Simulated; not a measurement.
System: rock-salt SrSe. Method: PBE0 (PAW).

Numerical settings: plane-wave cutoff 460 eV, 8×8×8 k mesh, Fermi–Dirac smearing 0.01 eV, scalar-relativistic PAW data made under PBE.

The cell has the measured lattice: a = b = c = 6.234 Å, α = β = γ = 90.00°.

Q: Give the computed band gap, smallest direct gap on the k points sampled and Γ–Γ gap.

A: 
band gap: 3.72 eV (on the SCF k mesh)
smallest direct gap on the k points sampled: 4.39 eV
Γ–Γ gap: 4.61 eV

Note: cell and atoms aren't relaxed at this level (pressure 0.8 GPa).

Spin–orbit coupling is not included.

Computed values are for the static lattice.

Cost on a shared machine: roughly 2.7 core-minutes.
